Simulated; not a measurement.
Born–Oppenheimer molecular dynamics of C$_{2}$H$_{4}$F$_{2}$N$_{2}$ (10 atoms, charge 0, multiplicity 1). It starts from a relaxed structure.

Level of theory: UKS PBE-D4/STO-3G.

```
ensemble                      : NVE (Milne-controlled integrator)
time step                     : 0.5 fs
steps asked                   : 146
starting velocities drawn for : 100 K
seed                          : 970749
```

First frame:

```xyz
10
Properties=species:S:1:pos:R:3
F 0.631 -2.070 0.313
C 0.699 -0.774 -0.192
F 1.832 -0.667 -0.994
N -0.612 -0.260 -0.920
C -0.718 0.803 0.203
N 0.561 0.327 0.939
H -1.349 -1.009 -0.680
H -1.623 0.709 0.849
H -0.662 1.841 -0.204
H 1.324 1.048 0.689
```

Problem. What does the run give?

Solution. All steps were run.

```json
{
 "steps done": "146",
 "time covered": "73 fs",
 "mean temperature over the second half": "51 K",
 "spread of the potential energy over the second half": "1.6 meV per atom",
 "mean potential energy of the second half above the start": "5.1 meV per atom"
}
```

The conserved energy stayed within 0.0073 meV per atom of its start (net change -0.0001 meV per atom), so the integration is sound. The temperature averaged 0.51 of the 100 K drawn at the start: a run that starts near a minimum puts about half its kinetic energy into the potential. A run of 0.073 ps of so small a system gives no equilibrium averages. Limits of this set-up: minimal basis.

Problem. What happens to the structure?

Solution. The same pairs are bonded in the first frame and the last. Pairs count as bonded within 1.25 times the sum of covalent radii (0.12 Å more for H–H). Another seed would give other details.

Problem. How do temperature and energy run in time?

Solution. 
```tsv
time (fs)	T (K)	potential energy less start (eV)	conserved less start (meV/atom)
0.0	100	0.000	0.00
2.0	70	0.031	0.00
4.0	56	0.045	0.00
6.0	38	0.064	0.00
8.0	20	0.083	0.00
10.0	49	0.053	0.00
12.0	44	0.058	0.00
14.0	65	0.036	0.00
16.0	65	0.036	0.00
18.0	48	0.054	0.00
20.0	56	0.045	0.00
22.0	32	0.070	0.00
24.0	46	0.056	0.00
26.0	42	0.060	0.00
28.0	39	0.063	0.00
30.0	54	0.048	0.00
32.0	35	0.068	0.00
34.0	52	0.050	0.00
36.0	43	0.059	0.00
38.0	44	0.058	0.00
40.0	54	0.048	0.00
42.0	38	0.064	0.00
44.0	60	0.042	0.00
46.0	53	0.049	0.00
48.0	62	0.039	0.00
50.0	66	0.035	0.00
52.0	42	0.060	0.00
54.0	47	0.054	0.00
56.0	27	0.075	0.00
58.0	42	0.060	0.00
60.0	63	0.038	0.00
62.0	67	0.034	0.00
64.0	89	0.011	0.00
66.0	61	0.040	0.00
68.0	52	0.050	0.00
70.0	35	0.067	0.00
72.0	23	0.080	0.00
```

Run time: 6.2 min on 1 thread of Arm Neoverse V2, on a shared host, peak memory 0.11 GiB.
